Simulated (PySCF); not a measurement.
A mixed set of molecules.

All values: CAM-B3LYP/def2-SVPD (PySCF) at GFN2-xTB geometries, gas phase, one conformer each. Core orbitals are frozen in the response; Δα² is half the sum of the squared differences of the principal polarisabilities. Dipoles and anisotropies that the point group forbids are given as zero.

Question: Rank by HOMO energy, lowest first.
A. `CC#CC(=O)C(F)(F)F`
B. `ClC/C=C1/C[SiH2]1`
C. `C=C/C(F)=C(/C)Cl`
D. `[SiH3]C[C@@H]1C=C1Cl`
E. `FC1=C[C@H](F)C(F)=CO1`
F. `FC(F)(F)F`

Answer: F (-14.40 eV), A (-10.16 eV), E (-9.02 eV), B (-8.80 eV), D (-8.51 eV), C (-7.96 eV).

Question: Rank by polarisability anisotropy Δα, lowest first.
A. `CC#CC(=O)C(F)(F)F`
B. `[CH2:1]=[CH:2]/[C:3]([F:4])=[C:5](/[CH3:6])[Cl:7]` with C1–C2–C3–F4 0°
C. `c1(nc(cnn1)Cl)[SiH3]`
D. tetrafluoromethane (`FC(F)(F)F`)
E. `[F:1][C:2]1=[CH:3][C@H:4]([F:5])[C:6]([F:7])=[CH:8][O:9]1` with C2–C3–C4–F5 102°, C3–C4–C6–F7 -166°, C6–C8–O9–C2 -6°, F1–C2–O9–C8 -172°
F. `[Cl:1][CH2:2]/[CH:3]=[C:4]1/[CH2:5][SiH2:6]1` with Cl1–C2–C3–C4 108°

Answer: D (0.00 Å³), E (4.00 Å³), F (6.33 Å³), A (6.96 Å³), C (8.15 Å³), B (9.24 Å³).

Question: Rank by mean static polarisability, highest first.
A. `[SiH2]1[C@@H](Cl)C=CC1`
B. `c1(Cl)cnnc(n1)[SiH3]`
C. `FC1=C[C@H](F)C(F)=CO1`
D. `C=C/C(F)=C(/C)Cl`
E. `CC#CC(=O)C(F)(F)F`
F. `FC(F)(F)F`

Answer: B (14.03 Å³), A (12.41 Å³), D (12.15 Å³), E (9.85 Å³), C (9.01 Å³), F (2.78 Å³).

All values together:

```json
{"SMILES": "C=C/C(F)=C(/C)Cl", "formula": "C5H6ClF", "μ (D)": "0.07", "HOMO (eV)": "-7.96", "LUMO (eV)": "-0.19", "α (Å³)": "12.15", "Δα (Å³)": "9.24", "electrons": "62", "α per electron (Å³)": "0.196"}
{"SMILES": "CC#CC(=O)C(F)(F)F", "formula": "C5H3F3O", "μ (D)": "4.82", "HOMO (eV)": "-10.16", "LUMO (eV)": "-1.47", "α (Å³)": "9.85", "Δα (Å³)": "6.96", "electrons": "68", "α per electron (Å³)": "0.145"}
{"SMILES": "FC(F)(F)F", "formula": "CF4", "μ (D)": "0.00", "HOMO (eV)": "-14.40", "LUMO (eV)": "1.24", "α (Å³)": "2.78", "Δα (Å³)": "0.00", "electrons": "42", "α per electron (Å³)": "0.066"}
{"SMILES": "FC1=C[C@H](F)C(F)=CO1", "formula": "C5H3F3O", "μ (D)": "1.68", "HOMO (eV)": "-9.02", "LUMO (eV)": "0.59", "α (Å³)": "9.01", "Δα (Å³)": "4.00", "electrons": "68", "α per electron (Å³)": "0.132"}
{"SMILES": "[SiH3]c1nncc(Cl)n1", "formula": "C3H4ClN3Si", "μ (D)": "1.20", "HOMO (eV)": "-8.68", "LUMO (eV)": "-1.32", "α (Å³)": "14.03", "Δα (Å³)": "8.15", "electrons": "74", "α per electron (Å³)": "0.190"}
{"SMILES": "[SiH3]C[C@@H]1C=C1Cl", "formula": "C4H7ClSi", "μ (D)": "1.43", "HOMO (eV)": "-8.51", "LUMO (eV)": "0.85", "α (Å³)": "12.69", "Δα (Å³)": "3.88", "electrons": "62", "α per electron (Å³)": "0.205"}
{"SMILES": "ClC/C=C1/C[SiH2]1", "formula": "C4H7ClSi", "μ (D)": "2.45", "HOMO (eV)": "-8.80", "LUMO (eV)": "0.22", "α (Å³)": "13.74", "Δα (Å³)": "6.33", "electrons": "62", "α per electron (Å³)": "0.222"}
{"SMILES": "Cl[C@H]1C=CC[SiH2]1", "formula": "C4H7ClSi", "μ (D)": "2.42", "HOMO (eV)": "-8.83", "LUMO (eV)": "0.68", "α (Å³)": "12.41", "Δα (Å³)": "3.74", "electrons": "62", "α per electron (Å³)": "0.200"}
```

Conformers: `[CH2:1]=[CH:2]/[C:3]([F:4])=[C:5](/[CH3:6])[Cl:7]` with C1–C2–C3–F4 0°; `[F:1][C:2]1=[CH:3][C@H:4]([F:5])[C:6]([F:7])=[CH:8][O:9]1` with C2–C3–C4–F5 102°, C3–C4–C6–F7 -166°, C6–C8–O9–C2 -6°, F1–C2–O9–C8 -172°; `[SiH3:1][CH2:2][C@@H:3]1[CH:4]=[C:5]1[Cl:6]` with Si1–C2–C3–C4 145°; `[Cl:1][CH2:2]/[CH:3]=[C:4]1/[CH2:5][SiH2:6]1` with Cl1–C2–C3–C4 108°.

Q: How closely does the mean polarisability follow the number of electrons in this set?

A: The correlation coefficient is 0.75; α per electron runs from 0.066 to 0.222 Å³.

Time and hardware: 8 timed runs behind this (TDDFT CAM-B3LYP/def2-SVPD; inputs of 5 to 13 atoms) needed 6 s to 1.9 min of wall time each (median 62 s), on one thread of Intel Xeon at 2.5 GHz or Intel Xeon at 2.7 GHz (where recorded). Some hosts were shared with other jobs, which can slow a run.
